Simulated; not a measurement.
Program: an electronic-structure code.

Input:

```yaml
crystal:
  periodic: [false, false, false]
  atoms:
    - { symbol: Al, position_ang: [-0.006946, -0.470354, -0.236852] }
    - { symbol: C, position_ang: [-0.089568, -0.195036, 2.478328] }
    - { symbol: H, position_ang: [-1.103528, 0.145898, 2.752165] }
    - { symbol: H, position_ang: [0.536492, -0.330652, 3.379999] }
    - { symbol: H, position_ang: [0.409413, 0.582807, 1.859335] }
    - { symbol: H, position_ang: [1.401449, 0.234102, -0.483745] }
    - { symbol: H, position_ang: [-1.437365, 0.216951, -0.372222] }
    - { symbol: F, position_ang: [0.010334, -2.161011, -0.133342] }
    - { symbol: H, position_ang: [-0.15068, -1.182406, 1.971533] }
basis:
  gaussian: { orbitals: def2-SVP }
hamiltonian:
  xc: pbe
neb:
  order_check: false
  images: 5
  f_tol: 0.03
  max_iterations: 8
  final_atoms:
    - { symbol: Al, position_ang: [0.02531215, -0.48326554, -0.24515497] }
    - { symbol: C, position_ang: [-0.1076631, -0.18598773, 2.48380159] }
    - { symbol: H, position_ang: [-1.07911939, -0.01693853, 2.98199659] }
    - { symbol: H, position_ang: [0.71102978, -0.25585139, 3.22313832] }
    - { symbol: H, position_ang: [0.10608494, 0.68606099, 1.82947583] }
    - { symbol: H, position_ang: [1.49070986, 0.1270046, -0.3802439] }
    - { symbol: H, position_ang: [-1.34334665, 0.29474962, -0.48733309] }
    - { symbol: F, position_ang: [-0.07797962, -2.17081974, -0.13029643] }
    - { symbol: H, position_ang: [-0.15542696, -1.15465328, 1.93981507] }
  initial_path: idpp
  relax_end_points: true
```

Launched with:

```bash
$ dft run input.yaml --threads 2 --pin off --max-ram 3072MiB --backend cpu --events-out ev --progress --plain --runs-dir out
```

Q: Does this input run?

A: The program refused the input.

```
Error: invalid value for `basis.gaussian`: such a run doesn't read neb.relax_end_points; remove what it names
```

Cost: the PBE/def2-SVP path search behind this (9 atoms in its input) lasted 0.03 s of wall time on 2 threads of Arm Neoverse V1. The host was shared, so the time is rough. The program was a development build.
